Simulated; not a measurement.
# C6H14 (2-methylpentane): CAM-B3LYP/6-31G(d) (spherical functions)

What is the energy change on altering one bond length of C6H14 (2-methylpentane) at CAM-B3LYP/6-31G* (spherical functions)? 

Program for the calculation: unnamed code.

21 further runs of the same task are left out: 1 that didn't finish, 20 set aside as unsound or not needed. Runs told in other sessions of the task aren't counted.

**1. The structure to begin with**

The species is C6H14 (20 atoms), meant as a singlet with charge 0. As SMILES, `CCCC(C)C`. Geometry: relaxed at PBE0-D4/def2-TZVP. This is a higher conformer, about 9 kJ/mol above the lowest found by a separate search.

Some bond lengths: C1–C2 1.521 Å, C2–C3 1.531 Å, C3–C4 1.528 Å, C4–C5 1.522 Å, C4–C6 1.522 Å, C1–H7 1.092 Å, C1–H8 1.094 Å, C1–H9 1.093 Å, C2–H10 1.094 Å, C2–H11 1.096 Å, C3–H12 1.095 Å, C3–H13 1.098 Å, C4–H14 1.099 Å, C5–H15 1.095 Å, C5–H16 1.093 Å, C5–H17 1.093 Å. Some angles: C1–C2–C3 114.4°, C2–C3–C4 115.7°, C3–C4–C5 110.2°, C3–C4–C6 113.3°, C5–C4–C6 110.5°, C1–C2–H10 108.2°, C1–C2–H11 109.8°, C3–C2–H10 109.2°, C3–C2–H11 109.3°, C2–C1–H7 112.1°.

**2. The energy at CAM-B3LYP/6-31G(d) (spherical functions)**

The input, run.yaml:

```yaml
crystal:
  periodic: [false, false, false]
  atoms:
    - {symbol: C, position_ang: [-1.696800, -1.456100, -0.954730]}
    - {symbol: C, position_ang: [-0.689570, -1.552730, 0.181460]}
    - {symbol: C, position_ang: [0.588700, -0.737660, -0.033840]}
    - {symbol: C, position_ang: [0.610940, 0.644610, 0.617280]}
    - {symbol: C, position_ang: [1.958380, 1.313080, 0.386900]}
    - {symbol: C, position_ang: [-0.519230, 1.548750, 0.147190]}
    - {symbol: H, position_ang: [-2.015510, -0.427570, -1.134520]}
    - {symbol: H, position_ang: [-1.262970, -1.830190, -1.886390]}
    - {symbol: H, position_ang: [-2.590600, -2.049150, -0.745200]}
    - {symbol: H, position_ang: [-0.425290, -2.606150, 0.315750]}
    - {symbol: H, position_ang: [-1.160220, -1.245450, 1.122930]}
    - {symbol: H, position_ang: [1.445260, -1.296880, 0.357230]}
    - {symbol: H, position_ang: [0.772870, -0.626050, -1.110770]}
    - {symbol: H, position_ang: [0.489040, 0.494250, 1.698970]}
    - {symbol: H, position_ang: [2.123510, 1.491130, -0.680710]}
    - {symbol: H, position_ang: [2.780530, 0.690820, 0.750200]}
    - {symbol: H, position_ang: [2.016280, 2.278690, 0.895900]}
    - {symbol: H, position_ang: [-1.500980, 1.136140, 0.388040]}
    - {symbol: H, position_ang: [-0.473450, 1.698730, -0.936440]}
    - {symbol: H, position_ang: [-0.450880, 2.531730, 0.620750]}
basis:
  gaussian: {orbitals: 6-31G_st_-spherical.json}
hamiltonian: {xc: {name: CAM-B3LYP}}
accuracy: high
output: {orbitals: {seedname: orbitals}}
```

The basis set 6-31G* is read from a file made from the Basis Set Exchange's data (not shown).

Command:

```console
dft run run.yaml --threads 1 --pin off --max-ram 3480MiB --events-out events.jsonl --progress --plain --runs-dir runs
```

Output:

```text
Warning: RAYON_NUM_THREADS=1 ignored (pool sized by the plan → 1); use --threads N
Functional definition: CAM-B3LYP
  name "CAM-B3LYP"
  parameter alpha = 0.19
  parameter beta = 0.46
  parameter omega = 0.33/bohr
  parameter ac = 0.81
  exchange = (1 - alpha - beta)*b88_x + beta*b88_x_sr(omega) + alpha*exact_x + beta*exact_x_lr(omega)
  correlation = (1 - ac)*vwn5_c + ac*lyp_c
2985 factors; integrals over basis functions are off by at most 1.0e-8 eV
557 factors; integrals over basis functions are off by at most 2.0e-9 eV
mean field evaluation 1: about -6439.9014 eV, gradient 5.2e1 eV
mean field evaluation 2: about -6441.5375 eV, gradient 4.5e1 eV
mean field evaluation 4: about -6446.4923 eV, gradient 1.1e0 eV
mean field evaluation 8: about -6446.8564 eV, gradient 2.7e-2 eV
mean field evaluation 16: about -6446.8564 eV, gradient 5.6e-6 eV
mean field -6446.85637589 eV, -236.9176019776 hartree, gradient 6.4e-9 eV, S^2 0.000000; 0 other end points of the search recorded, 0 dependent functions left out
reference -6446.85639692 eV, -236.9176027505 hartree; 25, 25 occupied and 87, 87 virtual orbitals, 2985 factors
Total energy: -6446.85639692 eV, -236.9176027505 hartree
```

It took 18 s on 1 thread of Arm Neoverse V2, shared host; peak memory 0.58 GiB.

**3. The distorted shape, same level**

The input, job.yaml:

```yaml
crystal:
  periodic: [false, false, false]
  atoms:
    - {symbol: C, position_ang: [-1.761861, -1.399999, -0.815011]}
    - {symbol: C, position_ang: [-0.754631, -1.496629, 0.321179]}
    - {symbol: C, position_ang: [0.523639, -0.681559, 0.105879]}
    - {symbol: C, position_ang: [0.545879, 0.700711, 0.756999]}
    - {symbol: C, position_ang: [1.893319, 1.369181, 0.526619]}
    - {symbol: C, position_ang: [-0.584291, 1.604851, 0.286909]}
    - {symbol: H, position_ang: [-2.080571, -0.371469, -0.994801]}
    - {symbol: H, position_ang: [-1.262970, -1.830190, -1.886390]}
    - {symbol: H, position_ang: [-2.655661, -1.993049, -0.605481]}
    - {symbol: H, position_ang: [-0.490351, -2.550049, 0.455469]}
    - {symbol: H, position_ang: [-1.225281, -1.189349, 1.262649]}
    - {symbol: H, position_ang: [1.380199, -1.240779, 0.496949]}
    - {symbol: H, position_ang: [0.707809, -0.569949, -0.971051]}
    - {symbol: H, position_ang: [0.423979, 0.550351, 1.838689]}
    - {symbol: H, position_ang: [2.058449, 1.547231, -0.540991]}
    - {symbol: H, position_ang: [2.715469, 0.746921, 0.889919]}
    - {symbol: H, position_ang: [1.951219, 2.334791, 1.035619]}
    - {symbol: H, position_ang: [-1.566041, 1.192241, 0.527759]}
    - {symbol: H, position_ang: [-0.538511, 1.754831, -0.796721]}
    - {symbol: H, position_ang: [-0.515941, 2.587831, 0.760469]}
basis:
  gaussian: {orbitals: 6-31G_st_-spherical.json}
hamiltonian: {xc: {name: CAM-B3LYP}}
accuracy: high
output: {orbitals: {seedname: orbitals}}
```

The basis set 6-31G* is read from a file made from the Basis Set Exchange's data (not shown).

Command:

```console
dft run job.yaml --threads 1 --pin off --max-ram 3480MiB --events-out events.jsonl --progress --plain --runs-dir runs
```

Output (excerpt; [...] marks lines left out):

```text
Warning: RAYON_NUM_THREADS=1 ignored (pool sized by the plan → 1); use --threads N
[... 8 set-up lines as earlier in the session ...]
2988 factors; integrals over basis functions are off by at most 6.9e-9 eV
561 factors; integrals over basis functions are off by at most 2.0e-9 eV
mean field evaluation 1: about -6439.6753 eV, gradient 5.1e1 eV
mean field evaluation 2: about -6441.1514 eV, gradient 4.5e1 eV
mean field evaluation 4: about -6446.1736 eV, gradient 1.1e0 eV
mean field evaluation 8: about -6446.5316 eV, gradient 8.9e-2 eV
mean field evaluation 16: about -6446.5317 eV, gradient 1.6e-5 eV
mean field -6446.53165608 eV, -236.9056687447 hartree, gradient 5.4e-8 eV, S^2 0.000000; 0 other end points of the search recorded, 0 dependent functions left out
reference -6446.53167735 eV, -236.9056695266 hartree; 25, 25 occupied and 87, 87 virtual orbitals, 2988 factors
Total energy: -6446.53167735 eV, -236.9056695266 hartree
```

Run time: 18 s. Hardware: 1 thread of Arm Neoverse V2, shared host; peak memory 0.58 GiB.

**4. Results**

At CAM-B3LYP/6-31G* (spherical functions):

```
                                                         quantity          value
                                        first shape: total energy  -236.91760 Eh
                                         first shape: HOMO energy       -9.81 eV
                                         first shape: LUMO energy        3.68 eV
                                       first shape: HOMO–LUMO gap       13.49 eV
                                    distorted shape: total energy  -236.90567 Eh
                                     distorted shape: HOMO energy       -9.82 eV
                                     distorted shape: LUMO energy        3.63 eV
                                   distorted shape: HOMO–LUMO gap       13.45 eV
energy change with the C1–H8 bond stretched from 1.094 to 1.258 Å       0.325 eV
```

In words: With the C1–H8 bond stretched from 1.094 to 1.258 Å the energy rises by 0.32 eV (31.3 kJ/mol). The first shape isn't relaxed at this level, so the change isn't measured from a minimum.
